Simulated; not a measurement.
Rock-salt HfN, treated with PBE (plane waves, PAW).

Numerical settings: plane-wave cutoff 520 eV, 24×24×24 k mesh, Fermi–Dirac smearing of the program's default width, scalar-relativistic PAW data made under PBE.

Computed at the level's own relaxed cell.

Hill averages of the elastic tensor: K = 263.2 GPa, G = 152.8 GPa. Volume 11.755 Å³/atom, mean atomic mass 96.248 u.

Q: Work out the density, the sound velocities of a polycrystal and the elastic Debye temperature, and Pugh's ratio at this level.

A: ρ = 1.66054 × 96.248/11.755 = 13.596 g/cm³. v_l = √[(K + 4G/3)/ρ] = 5.860 km/s and v_t = √(G/ρ) = 3.352 km/s. The mean follows from 3/v_m³ = 1/v_l³ + 2/v_t³: v_m = 3.724 km/s. Θ_D = (ħ/k_B) v_m (6π²/V)^(1/3) = 76.38 K Å s/km × 3.724 × 1.7143 Å⁻¹ = 488 K, counting all atoms of the cell. K/G = 1.72, to be set beside Pugh's rough bound of 1.75 between brittle and ductile metals.
